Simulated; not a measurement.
C5H8 can be A, `C#CCCC`, or B, `C=CC(=C)C`.

Calculated with an electronic-structure code (gas phase, PBE0-D4/def2-TZVP geometries, no zero-point term in ΔE). CBS: MP2 limit from def2 TZ/QZ plus the TZ coupled-cluster correction, frozen cores. Functionals use def2-TZVPP. One conformer a species, not always the lowest.

Problem. Which isomer does CCSD(T)/CBS put lower? Give the gap. (An estimate is asked.)

Solution. The program gave: B, by 67.6 kJ/mol.

Problem. Give E(B) − E(A) in kJ/mol with CCSD/def2-TZVPP, BLYP-D4, MP2/def2-TZVPP, r2SCAN-D4, LDA (SPW92), PBE0-D4, CCSD(T)/def2-SVP. (Estimate.)

Solution. The calculation gave: CCSD/def2-TZVPP -64.3, BLYP-D4 -83.1, MP2/def2-TZVPP -57.8, r2SCAN-D4 -79.9, LDA (SPW92) -83.9, PBE0-D4 -76.7, CCSD(T)/def2-SVP -68.3. None reverses the order clearly.

Problem. Does the order hold for the free energy at 298.15 K (harmonic terms from PBE0-D4)? (Estimate.)

Solution. The program gave: Yes: G(B) − G(A) = -65.1 kJ/mol, for one conformer each.

Largest T1 diagnostic: 0.011.

Leaving LDA and LC-ωPBE aside and taking each functional with its dispersion term where it has one, the values, not all of them listed here, spread over 18.3 kJ/mol, from revPBE-D4 to PBE-QIDH. LDA lies −6.0 kJ/mol from PBE without D4. From BLYP to BHLYP (50 % exact exchange), in def2-TZVPP and without D4, E(B) − E(A) moves by +4.4 kJ/mol.

Wall-clock times of runs on species here (13 atoms): revPBE-D4/def2-TZVPP single point (2 runs), 2.1 s each; PBE-D4/def2-TZVPP single point (2 runs), 2.6 to 2.7 s each; CCSD(T)/def2-SVP single point (2 runs), 6 to 6.5 s each; CCSD(T)/def2-TZVPP single point (2 runs), 2.9 min each. They ran on 4 threads of Arm Neoverse V1. The hosts were shared with other jobs. The program was a development build.
